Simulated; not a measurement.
The N1–H2 bond of NH2 (SMILES [NH2]) is stretched (multiplicity 2, the rest rigid).
Geometry at rest (charge 0, multiplicity 2):
```
atom    x (Å)    y (Å)   z (Å)
----  -------  -------  ------
N     -0.0006   0.1419  0.0000
H     -0.8040  -0.5001  0.0000
H      0.8084  -0.4930  0.0000
```

Cores are frozen in the correlated methods.

Codes used: the program with Gaussian orbitals. Each number belongs to the level named beside it.

FIC-MRCISD+Q on CASSCF(3,3)/cc-pVTZ, total energies (hartree):

| R (Å) | CASSCF | MRCISD | weight c² of the reference |
|---|---|---|---|
| 1.028 | -55.601280 | -55.782822 | 0.94865 |
| 1.800 | -55.504319 | -55.672600 | 0.94797 |
| 3.291 | -55.473823 | -55.632805 | 0.95138 |

### Question
Add the Davidson correction (E_MRCISD − E_CASSCF)(1 − c²)/c² and give the energies above the first point at the three levels.

### Answer

Corrections (hartree): -0.009827, -0.009237, -0.008126. Above the first point (kcal/mol):
- R = 1.800 Å: CASSCF 60.8, MRCISD 69.2, with the correction 69.5
- R = 3.291 Å: CASSCF 80.0, MRCISD 94.1, with the correction 95.2
